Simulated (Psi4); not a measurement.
# PH3S (SMILES [PH3]=S) at PBE/cc-pVTZ-F12 (density fitting, sweep point 2), part 2 of 2

Psi4 1.11.

## 3. The doublet cation, same level

Contents of h3ps.in:

```
memory 1.6 GB

molecule m {
  1 2
  P      0.01496663    -0.01247219     0.01447530
  S      2.38424855    -1.77849684     2.09997705
  H     -2.20500803     0.87292119     1.12351777
  H     -1.00622247    -1.27855090    -2.05827080
  H      0.81203421     2.19657985    -1.17969933
  units bohr
  symmetry c1
}

set {
  basis                cc-pVTZ-F12
  reference            uks
  puream               true
  scf_type             df
  dft_radial_points    99
  dft_spherical_points 590
  maxiter              150
}

energy_value, wavefunction = energy('pbe', return_wfn=True)
```

Started as:

```bash
$ psi4 -n 1 h3ps.in h3ps.out
```

h3ps.out:

```text
Psi4 1.11 release

   => Loading Basis Set <=

    Name: CC-PVTZ-F12
    Role: ORBITAL
    Keyword: BASIS

         ---------------------------------------------------------
                                   SCF
                              UKS Reference
                        1 Threads,   1525 MiB Core
         ---------------------------------------------------------

  ==> Geometry <==

    Molecular point group: c1
    Full point group: C1

    Geometry (in Bohr), charge = 1, multiplicity = 2:

       Center              X                  Y                   Z               Mass
    ------------   -----------------  -----------------  -----------------  -----------------
         P           -1.110935233210     0.827972787648    -0.977773579115    30.973761998420
         S            1.258346686790    -0.938051862352     1.107728170885    31.972071174400
         H           -3.330909893210     1.713366167648     0.131268890885     1.007825032230
         H           -2.132124333210    -0.438105922352    -3.050519679115     1.007825032230
         H           -0.313867653210     3.037024827648    -2.171948209115     1.007825032230

  Running in c1 symmetry.

  Rotational constants: A =      3.69450  B =      0.24941  C =      0.24939 [cm^-1]
  Rotational constants: A = 110758.43763  B =   7477.19210  C =   7476.50504 [MHz]
  Nuclear repulsion =   93.089271445823286

  Charge       = 1
  Multiplicity = 2
  Electrons    = 33
  Nalpha       = 17
  Nbeta        = 16

  ==> Algorithm <==

  SCF Algorithm Type is DF.
  DIIS enabled.
  MOM disabled.
  Fractional occupation disabled.
  Guess Type is SAD.
  Energy threshold   = 1.00e-06
  Density threshold  = 1.00e-06
  Integral threshold = 1.00e-12

  ==> Primary Basis <==

  Basis Set: CC-PVTZ-F12
    Blend: CC-PVTZ-F12
    Number of shells: 64
    Number of basis functions: 178
    Number of Cartesian functions: 201
    Spherical Harmonics?: true
    Max angular momentum: 3

  ==> DFT Potential <==

   => LibXC <=

    Version 7.1.2

   => Composite Functional: PBE <=

    PBE GGA Exchange-Correlation Functional

    Deriv               =              1
    GGA                 =           TRUE
    Meta                =          FALSE

    Exchange Hybrid     =          FALSE
    MP2 Hybrid          =          FALSE

   => Exchange Functionals <=

    1.0000     XC_GGA_X_PBE

   => Correlation Functionals <=

    1.0000     XC_GGA_C_PBE

   => LibXC Density Thresholds  <==

    XC_GGA_C_PBE:  1.00E-12
    XC_GGA_X_PBE:  1.00E-15

   => Molecular Quadrature <=

    Radial Scheme          =       TREUTLER
    Pruning Scheme         =           NONE
    Nuclear Scheme         =       TREUTLER

    Blocking Scheme        =         OCTREE
    BS radius alpha        =              1
    Pruning alpha          =              1
    Radial Points          =             99
    Spherical Points       =            590
    Total Points           =         282476
    Total Blocks           =           2114
    Max Points             =            256
    Max Functions          =            177
    Weights Tolerance      =       1.00E-15

   => Loading Basis Set <=

    Name: (CC-PVTZ-F12 AUX)
    Role: JKFIT
    Keyword: DF_BASIS_SCF

  ==> Integral Setup <==

  DFHelper Memory: AOs need 0.114 GiB; user supplied 0.114 GiB.
  SCF_SUBTYPE=INCORE selected. In-core MEM_DF algorithm will be used.
  Using in-core AOs.

  ==> MemDFJK: Density-Fitted J/K Matrices <==

    J tasked:                   Yes
    K tasked:                    No
    wK tasked:                   No
    Memory [MiB]:               116
    Algorithm:                 Core
    Schwarz Cutoff:           1E-12
    Mask sparsity (%):       1.2751
    Fitting Condition:        1E-10

   => Auxiliary Basis Set <=

  Basis Set: (CC-PVTZ-F12 AUX)
    Blend: CC-PVQZ-JKFIT
    Number of shells: 119
    Number of basis functions: 449
    Number of Cartesian functions: 580
    Spherical Harmonics?: true
    Max angular momentum: 5

  Cached 50.0% of DFT collocation blocks in 0.593 [GiB].

  Minimum eigenvalue in the overlap matrix is 1.9005700070E-04.
  Reciprocal condition number of the overlap matrix is 2.2405316772E-05.
    Using symmetric orthogonalization.

  ==> Pre-Iterations <==

  SCF Guess: Superposition of Atomic Densities via on-the-fly atomic UHF (no occupation information).

   -------------------------
    Irrep   Nso     Nmo
   -------------------------
     A        178     178
   -------------------------
    Total     178     178
   -------------------------

  ==> Iterations <==

                           Total Energy        Delta E     RMS |[F,P]|

   @DF-UKS iter SAD:  -740.98642599677100   -7.40986e+02   0.00000e+00
   @DF-UKS iter   1:  -740.65955328001019    3.26873e-01   2.86861e-03 DIIS/ADIIS
   @DF-UKS iter   2:  -740.65998338075963   -4.30101e-04   2.13082e-03 DIIS/ADIIS
   @DF-UKS iter   3:  -740.69923055872857   -3.92472e-02   8.69821e-04 DIIS/ADIIS
   @DF-UKS iter   4:  -740.71224447860197   -1.30139e-02   1.02377e-04 DIIS/ADIIS
   @DF-UKS iter   5:  -740.71238320625434   -1.38728e-04   6.24884e-05 DIIS
   @DF-UKS iter   6:  -740.71247323527359   -9.00290e-05   9.40354e-06 DIIS
   @DF-UKS iter   7:  -740.71247451241231   -1.27714e-06   2.13850e-06 DIIS
   @DF-UKS iter   8:  -740.71247460150857   -8.90963e-08   1.30951e-06 DIIS
   @DF-UKS iter   9:  -740.71247463742111   -3.59125e-08   4.82691e-07 DIIS
  Energy and wave function converged.

  ==> Post-Iterations <==

   Electrons on quadrature grid:
      Nalpha   =   16.9999999785 ; deviation = -2.146e-08
      Nbeta    =   15.9999999948 ; deviation = -5.238e-09
      Ntotal   =   32.9999999733 ; deviation = -2.669e-08

   @Spin Contamination Metric:   3.952095480E-03
   @S^2 Expected:                7.500000000E-01
   @S^2 Observed:                7.539520955E-01
   @S   Expected:                5.000000000E-01
   @S   Observed:                5.000000000E-01

    Orbital Energies [Eh]
    ---------------------

    Alpha Occupied:

       1A    -88.335054     2A    -76.603584     3A     -7.964764
       4A     -6.615516     5A     -5.991377     6A     -5.983691
       7A     -5.974103     8A     -4.831051     9A     -4.830434
      10A     -4.829543    11A     -0.985958    12A     -0.828709
      13A     -0.646893    14A     -0.632775    15A     -0.619729
      16A     -0.530772    17A     -0.491902

    Alpha Virtual:

      18A     -0.275689    19A     -0.253297    20A     -0.241819
      21A     -0.216368    22A     -0.143077    23A     -0.139228
      24A     -0.134073    25A     -0.114331    26A     -0.111271
      27A     -0.104007    28A     -0.080062    29A     -0.074017
      30A     -0.062295    31A     -0.022338    32A     -0.002845
      33A     -0.001253    34A      0.019767    35A      0.035448
      36A      0.038762    37A      0.047397    38A      0.051284
      39A      0.076392    40A      0.089390    41A      0.102881
      42A      0.129901    43A      0.151919    44A      0.172783
      45A      0.187602    46A      0.192817    47A      0.218547
      48A      0.251842    49A      0.252502    50A      0.302277
      51A      0.319288    52A      0.328412    53A      0.352873
      54A      0.358077    55A      0.377135    56A      0.468409
      57A      0.493282    58A      0.495782    59A      0.531157
      60A      0.547750    61A      0.551305    62A      0.625948
      63A      0.630912    64A      0.632853    65A      0.651988
      66A      0.659285    67A      0.698757    68A      0.707251
      69A      0.740506    70A      0.795696    71A      0.797052
      72A      0.800457    73A      0.826117    74A      0.835325
      75A      0.852289    76A      0.854674    77A      0.858579
      78A      0.873345    79A      0.935585    80A      0.943343
      81A      1.005236    82A      1.020060    83A      1.029111
      84A      1.117497    85A      1.121963    86A      1.145093
      87A      1.186170    88A      1.189778    89A      1.201337
      90A      1.288035    91A      1.291261    92A      1.361139
      93A      1.393344    94A      1.393627    95A      1.452294
      96A      1.498815    97A      1.522128    98A      1.530784
      99A      1.555141   100A      1.560538   101A      1.584019
     102A      1.588457   103A      1.679909   104A      1.691560
     105A      1.766651   106A      1.770993   107A      1.772913
     108A      1.850005   109A      1.863042   110A      1.870821
     111A      1.901591   112A      2.092118   113A      2.126389
     114A      2.126820   115A      2.157090   116A      2.222134
     117A      2.290683   118A      2.308932   119A      2.360485
     120A      2.365770   121A      2.374120   122A      2.374917
     123A      2.384048   124A      2.463868   125A      2.464917
     126A      2.560462   127A      2.649674   128A      2.693929
     129A      2.712442   130A      2.744976   131A      2.749453
     132A      3.179772   133A      3.193279   134A      3.196885
     135A      3.380226   136A      3.506182   137A      3.508708
     138A      3.695820   139A      3.696241   140A      3.887355
     141A      3.910221   142A      4.333644   143A      4.625970
     144A      4.684321   145A      4.701362   146A      4.716626
     147A      4.775854   148A      4.782019   149A      4.859771
     150A      4.866900   151A      4.998854   152A      5.031580
     153A      5.032676   154A      5.383251   155A      5.397391
     156A      5.419891   157A      5.789963   158A      7.079630
     159A      7.422228   160A      7.439228   161A     12.434051
     162A     12.435224   163A     12.623593   164A     12.626923
     165A     12.627490   166A     13.648840   167A     17.407868
     168A     17.886236   169A     17.886344   170A     17.971773
     171A     17.985965   172A     18.334955   173A     20.649093
     174A     20.651240   175A     20.662615   176A     24.053188
     177A     24.071779   178A     24.370507

    Beta Occupied:

       1A    -88.330655     2A    -76.603809     3A     -7.960382
       4A     -6.615651     5A     -5.980980     6A     -5.978728
       7A     -5.971405     8A     -4.831247     9A     -4.830658
      10A     -4.829769    11A     -0.966784    12A     -0.814326
      13A     -0.635062    14A     -0.630614    15A     -0.607878
      16A     -0.480940

    Beta Virtual:

      17A     -0.469089    18A     -0.267540    19A     -0.239855
      20A     -0.239800    21A     -0.212558    22A     -0.136379
      23A     -0.135654    24A     -0.127084    25A     -0.109186
      26A     -0.101573    27A     -0.101334    28A     -0.072214
      29A     -0.069280    30A     -0.058688    31A     -0.018238
      32A      0.023816    33A      0.025336    34A      0.029947
      35A      0.039214    36A      0.040117    37A      0.051818
      38A      0.052304    39A      0.078235    40A      0.106727
      41A      0.109967    42A      0.134070    43A      0.154699
      44A      0.190717    45A      0.192536    46A      0.195624
      47A      0.225073    48A      0.259198    49A      0.260613
      50A      0.312713    51A      0.329852    52A      0.331377
      53A      0.360048    54A      0.360447    55A      0.380578
      56A      0.475588    57A      0.498394    58A      0.498676
      59A      0.538436    60A      0.557739    61A      0.572381
      62A      0.641088    63A      0.642343    64A      0.654871
      65A      0.662060    66A      0.662896    67A      0.716279
      68A      0.718767    69A      0.751461    70A      0.800804
      71A      0.807132    72A      0.807937    73A      0.839848
      74A      0.841230    75A      0.857502    76A      0.876466
      77A      0.879266    78A      0.883486    79A      0.950786
      80A      0.952367    81A      1.028122    82A      1.033969
      83A      1.040031    84A      1.125685    85A      1.126127
      86A      1.150642    87A      1.192249    88A      1.204686
      89A      1.204900    90A      1.295873    91A      1.296675
      92A      1.367719    93A      1.398437    94A      1.398527
      95A      1.458118    96A      1.507530    97A      1.535029
      98A      1.535633    99A      1.562903   100A      1.565079
     101A      1.589058   102A      1.597792   103A      1.694968
     104A      1.695334   105A      1.772253   106A      1.775623
     107A      1.776092   108A      1.855496   109A      1.872201
     110A      1.873489   111A      1.906547   112A      2.097619
     113A      2.130324   114A      2.131854   115A      2.168686
     116A      2.232585   117A      2.312342   118A      2.314964
     119A      2.369572   120A      2.369718   121A      2.379615
     122A      2.426097   123A      2.435685   124A      2.494749
     125A      2.498847   126A      2.560584   127A      2.660516
     128A      2.713869   129A      2.717298   130A      2.749647
     131A      2.751503   132A      3.183235   133A      3.196120
     134A      3.197744   135A      3.384064   136A      3.509408
     137A      3.510169   138A      3.714626   139A      3.717863
     140A      3.908594   141A      3.911878   142A      4.338259
     143A      4.634309   144A      4.710991   145A      4.722152
     146A      4.722765   147A      4.782919   148A      4.785707
     149A      4.867815   150A      4.871401   151A      5.006716
     152A      5.039629   153A      5.039859   154A      5.396094
     155A      5.401557   156A      5.426688   157A      5.797927
     158A      7.089557   159A      7.436610   160A      7.443331
     161A     12.434129   162A     12.434851   163A     12.623412
     164A     12.627146   165A     12.627461   166A     13.649373
     167A     17.422631   168A     17.896113   169A     17.896371
     170A     17.981740   171A     17.987020   172A     18.341910
     173A     20.648956   174A     20.650994   175A     20.662676
     176A     24.071641   177A     24.075135   178A     24.373854

    Final Occupation by Irrep:
              A
    DOCC [    16 ]
    SOCC [     1 ]
    NA   [    17 ]
    NB   [    16 ]

  @DF-UKS Final Energy:  -740.71247463742111

   => Energetics <=

    Nuclear Repulsion Energy =             93.0892714458232859
    One-Electron Energy =               -1199.8166676646546875
    Two-Electron Energy =                 415.4876214952575992
    DFT Exchange-Correlation Energy =     -49.4726999138472721
    Empirical Dispersion Energy =           0.0000000000000000
    VV10 Nonlocal Energy =                  0.0000000000000000
    Total Energy =                       -740.7124746374211099

  UHF NO Occupations:
  HONO-2 :   15  A 1.9997366
  HONO-1 :   16  A 1.9987368
  HONO-0 :   17  A 1.0000000
  LUNO+0 :   18  A 0.0012632
  LUNO+1 :   19  A 0.0002634
  LUNO+2 :   20  A 0.0002565
  LUNO+3 :   21  A 0.0001689

Computation Completed

Properties will be evaluated at   0.000000,   0.000000,   0.000000 [a0]

Properties computed using the SCF density matrix

 Multipole Moments:

 ------------------------------------------------------------------------------------
     Multipole            Electronic (a.u.)      Nuclear  (a.u.)        Total (a.u.)
 ------------------------------------------------------------------------------------

 L = 1.  Multiply by 2.5417464519 to convert [e a0] to [Debye]
 Dipole X            :          1.6462519           -2.3073834           -0.6611315
 Dipole Y            :         -1.1797576            1.7230471            0.5432895
 Dipole Z            :          1.3955789           -2.0341519           -0.6385731
 Magnitude           :                                                    1.0677237

 ------------------------------------------------------------------------------------

	total time  =         32 seconds =       0.53 minutes

    Psi4 run time: 0:00:31.63
```

Wall time 33 s (1 thread of Intel Xeon Platinum 8488C (Sapphire Rapids), shared host); peak memory 1 GiB.

## 4. Outcome

This closing draws on all 2 parts.

At PBE/cc-pVTZ-F12 (density fitting, sweep point 2):

```
                                          quantity          value
                        singlet PH3S: total energy  -741.05636 Eh
                       singlet PH3S: dipole moment         3.33 D
                         singlet PH3S: HOMO energy       -5.92 eV
                         singlet PH3S: LUMO energy       -1.28 eV
                       singlet PH3S: HOMO–LUMO gap        4.64 eV
                      doublet cation: total energy  -740.71247 Eh
doublet cation: HOMO energy (highest over α and β)      -13.09 eV
 doublet cation: LUMO energy (lowest over α and β)      -12.76 eV
                              doublet cation: ⟨S²⟩          0.754
vertical ionisation energy (to the doublet cation)       9.358 eV
```

In words: The vertical ionisation energy comes to 9.36 eV (903 kJ/mol). The negative HOMO energy of the first species, 5.92 eV, lies 3.43 eV below that difference.
